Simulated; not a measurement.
A nudged elastic band was laid between two geometries of BH4NO + H2 (9 atoms, charge 0, multiplicity 1).

The calculation used RKS BLYP-D4/def2-SVP.

| Property | Result |
| --- | --- |
| movable images | 7 |
| climbing image | yes |
| spring | 5.0 eV/Å² |
| optimiser | quadratic models (default) |
| start path | through a guess of the saddle point |
| force threshold | 0.03 eV/Å |
| iteration limit | 60 |
| end points | relaxed |

First end point:

```xyz
9
Properties=species:S:1:pos:R:3
B -0.011 -0.536 -0.322
O -0.212 0.187 0.842
H -1.101 0.049 1.211
N 1.234 -0.444 -0.976
H 2.001 0.135 -0.627
H 1.446 -0.946 -1.835
H -0.886 -1.245 -0.789
H 0.357 2.854 2.566
H 0.298 2.227 2.126
```

Last end point:

```xyz
9
Properties=species:S:1:pos:R:3
B 0.152 0.520 -0.471
O -0.144 0.142 2.333
H -1.006 -0.106 1.944
N 1.306 -0.138 -0.899
H 1.311 -1.106 -1.224
H 2.239 0.274 -0.849
H -0.923 -0.040 -0.559
H 0.234 1.674 -0.095
H -0.042 1.062 2.016
```

(1) What changes between the two ends?

(2) What energy profile does the band end with?

(3) What is the geometry of the highest image?

Answers

(1) Bonds broken: B1–O2, H8–H9. Bonds formed: B1–H8, O2–H9. BH4NO + H2 becomes BH4N + H2O.

(2) It converged. The highest image is number 5 of 0 to 8, 219.3 kJ/mol above the first end and 112.3 kJ/mol above the last; the last end lies 107.0 kJ/mol above the first. The profile has 2 maxima (images 5, 7) with wells between them (image 6): this band takes more than one step, which may be the mechanism or a detour left from its start path. Neighbouring images differ by up to 1.9 eV, so the band resolves the path poorly. A vibrational analysis at the climbing image gives one clearly imaginary mode, 1303i cm⁻¹: a first-order saddle point. The orbitals stay closed-shell, which can raise the energy where a bond breaks towards radicals; this wasn't checked here.

| image | path coordinate (Å) | energy (kJ/mol) | B1–O2 (Å) | H8–H9 (Å) | B1–H8 (Å) |
| --- | --- | --- | --- | --- | --- |
| 0 | 0.00 | 0.0 | 1.39 | 0.77 | 4.47 |
| 1 | 0.95 | 0.4 | 1.39 | 0.77 | 4.25 |
| 2 | 1.89 | 1.1 | 1.39 | 0.77 | 3.79 |
| 3 | 2.84 | 4.5 | 1.39 | 0.77 | 3.21 |
| 4 | 3.78 | 37.3 | 1.40 | 0.77 | 2.30 |
| 5 | 4.73 | 219.3 | 1.65 | 1.09 | 1.44 |
| 6 | 6.78 | 107.5 | 2.89 | 2.85 | 1.21 |
| 7 | 8.83 | 191.6 | 1.79 | 2.29 | 1.23 |
| 8 | 10.88 | 107.0 | 2.85 | 2.22 | 1.22 |

(3) 
```xyz
9
Properties=species:S:1:pos:R:3
B 0.111 0.373 0.022
O -0.080 -0.147 1.571
H -1.028 -0.339 1.727
N 1.215 -0.257 -0.642
H 2.149 -0.285 -0.230
H 1.244 -0.272 -1.662
H -0.941 0.484 -0.581
H 0.361 1.682 0.576
H 0.095 1.041 1.414
```

The run took 2.5 min on 1 thread of AMD EPYC 9R45 96-Core Processor (Zen 5) (shared host), peak memory 0.14 GiB.
